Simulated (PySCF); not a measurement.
## The electron affinity along the halogens

All values are computed (PySCF 2.14, energy differences of UHF-based or UKS calculations, no spin-orbit coupling). Values in eV. The last column holds reference values (measured affinities from photodetachment; the arrow runs from anion to atom). Unmarked ones compare directly (S terms, centres of terms, or small fine structure); those marked * lie between the lowest fine-structure levels and include a spin-orbit shift.

| element | configurations | LDA | PBE | PBE0 | MP2 (valence) | SCS-MP2 (valence) | CCSD (valence) | reference |
| --- | --- | --- | --- | --- | --- | --- | --- | --- |
| F (aug-cc-pVQZ-DK, spin-free X2C) | [Ne] → [He] 2s2 2p5 | 4.117 | 3.646 | 3.227 | 3.704 | 3.527 | 3.196 | 3.401 |
| Br (aug-cc-pVQZ-DK, spin-free X2C) | [Kr] → [Ar] 3d10 4s2 4p5 | 3.730 | 3.452 | 3.403 | 3.493 | 3.425 | 3.356 | 3.364 * |
| I (aug-cc-pVQZ-DK3, spin-free X2C) | [Xe] → [Kr] 4d10 5s2 5p5 | 3.516 | 3.255 | 3.244 | 3.291 | 3.238 | 3.194 | 3.059 * |
| At (aug-cc-pVQZ-DK3, spin-free X2C) | [Rn] → [Xe] 4f14 5d10 6s2 6p5 | n/a | n/a | n/a | 3.064 | 3.020 | 2.994 | 2.416 * |

Fill in the row of Cl (aug-cc-pVQZ-DK, spin-free X2C) ([Ar] → [Ne] 3s2 3p5).

LDA 3.920; PBE 3.638; PBE0 3.553; MP2 (valence) 3.706; SCS-MP2 (valence) 3.619; CCSD (valence) 3.493; reference 3.613 * (eV).

The highest occupied level of the anion is positive for F⁻ at LDA, PBE; Cl⁻ at LDA, PBE; Br⁻ at PBE, so there the basis helps to hold the electron.

"Valence" correlates the outer s and p shells and, in groups 3 to 12 and the f block, the outer d or f shell, open or full, or the next shell where the ion has no valence electron left; the wider scheme adds the next inner shell.
